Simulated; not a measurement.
Job for the program: R-CCSD(T)/aug-cc-pV(T+d)Z on SiH4 (SMILES [SiH4]). Files ending in .json are basis or fitting sets from the Basis Set Exchange.

Input:
```yaml
crystal:
  periodic: [false, false, false]
  atoms:
    - {symbol: Si, position_ang: [-0.17894057, -0.14022198, 0.27364835]}
    - {symbol: H, position_ang: [-1.13385649, -0.88963971, 1.11926127]}
    - {symbol: H, position_ang: [-0.32352434, 1.31513495, 0.49873643]}
    - {symbol: H, position_ang: [-0.51249443, -0.41717437, -1.14717978]}
    - {symbol: H, position_ang: [1.20733477, -0.58065471, 0.52665788]}
basis:
  gaussian:
    orbitals: aug-cc-pV_T+d_Z.json
magnetization: {spin_polarized: false}
correlation: {method: ccsd_t, electrons: outside_noble_gas}
scf: {lower_state_search: off}
```

The head of its log:

```
WARN dft: RAYON_NUM_THREADS=1 ignored (pool sized by the plan → 1); use --threads N
Functional definition: HF
these checks for a lower state are left out or cut short: stability, starts, cluster_reference, orbital_swaps, neighbouring_geometries, increment
integrals: 0.33 GiB planned
814 factors; integrals over basis functions are off by at most 1.4e-3 eV
mean field: 0.26 GiB planned
mean field evaluation 1: about -7925.0043 eV, gradient 1.0e1 eV
mean field evaluation 2: about -7925.0044 eV, gradient 1.0e1 eV
mean field evaluation 4: about -7925.6842 eV, gradient 3.8e-1 eV
mean field evaluation 8: about -7925.6853 eV, gradient 4.0e-5 eV
mean field -7925.68530696 eV, -291.2635628083 hartree, gradient 2.4e-6 eV, S^2 0.000000; 0 other end points of the search recorded, 0 dependent functions left out
5 core orbitals not correlated
reference -7925.68530696 eV, -291.2635628083 hartree; 4, 4 occupied and 138, 138 virtual orbitals, 814 factors
```

Q: Predict the final total energy.

A: -291.4426 hartree (reference determinant -291.2636, T1 diagnostic 0.011).
